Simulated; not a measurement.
Results of LDA (plane waves, PAW) for 1T (CdI2-type) HfSe2.

Run with plane-wave cutoff 520 eV, 12×12×6 k mesh (along the axes of the cell as run), Fermi–Dirac smearing 0.01 eV, scalar-relativistic PAW data made under PBE.

Computed at the level's own relaxed cell.

Question: Predict the bulk modulus, pressure derivative B′ of the bulk modulus and smallest direct gap on the k points sampled.

Answer: 
bulk modulus: 31.6 GPa
pressure derivative B′ of the bulk modulus: 9.4
smallest direct gap on the k points sampled: 1.17 eV

Note: the bulk modulus comes from volumes at which shape and atoms were relaxed.

Spin–orbit coupling is not included; it can close the smallest gap of 0.03 eV.

Computed values are for the static lattice.
